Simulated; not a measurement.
Born–Oppenheimer molecular dynamics of C4H10S (15 atoms, charge 0, multiplicity 1). It goes on from the last frame of an earlier run, with new velocities.

The calculation used an electronic-structure code, RKS PBE-D4/STO-3G.

```
ensemble        : NVT, Langevin thermostat
time step       : 0.25 fs
steps asked     : 400
set temperature : 500 K
friction        : 0.05 /fs
masses          : H 10 u
seed            : 77363
```

First frame:

```xyz
15
Properties=species:S:1:pos:R:3
C -0.399 1.573 1.190
C 0.512 0.559 0.462
C -0.234 -0.609 -0.247
C 0.808 -1.602 -0.786
S -1.210 -0.125 -1.830
H 0.218 2.439 1.539
H -1.212 1.983 0.514
H -0.843 1.133 2.062
H 1.189 0.104 1.215
H 1.125 1.109 -0.286
H -0.907 -1.208 0.410
H 0.184 -2.421 -1.252
H 1.347 -1.189 -1.630
H 1.487 -2.039 -0.014
H -2.190 0.431 -1.053
```

(1) What does the run give?

(2) What happens to the structure?

(3) How do temperature and energy run in time?

## Answers

(1) All steps were run.

| Item | Value |
| --- | --- |
| steps done | 400 |
| time covered | 100 fs |
| mean temperature over the second half | 500 K |
| spread of the potential energy over the second half | 9.4 meV per atom |
| mean potential energy of the second half above the start | 27.3 meV per atom |

A run of 0.1 ps of so small a system gives no equilibrium averages. Limits of this set-up: minimal basis.

(2) The same pairs are bonded in the first frame and the last. Pairs count as bonded within 1.25 times the sum of covalent radii (0.12 Å more for H–H). The details hang on the random start.

(3) 
```csv
time (fs),T (K),potential energy less start (eV)
0.0,467,0.000
3.2,353,0.240
6.5,327,0.295
9.8,443,0.186
13.0,322,0.136
16.2,365,0.270
19.5,387,0.265
22.8,453,0.065
26.0,463,0.025
29.2,356,0.225
32.5,345,0.204
35.8,434,0.200
39.0,334,0.389
42.2,303,0.379
45.5,374,0.257
48.8,411,0.252
52.0,410,0.388
55.2,323,0.419
58.5,558,0.319
61.8,573,0.440
65.0,349,0.699
68.2,497,0.431
71.5,558,0.144
74.8,542,0.272
78.0,529,0.321
81.2,598,0.370
84.5,534,0.428
87.8,679,0.289
91.0,503,0.370
94.2,565,0.542
97.5,434,0.642
```

The run took 12 min on 1 thread of Arm Neoverse V2, on a shared host, peak memory 0.086 GiB.
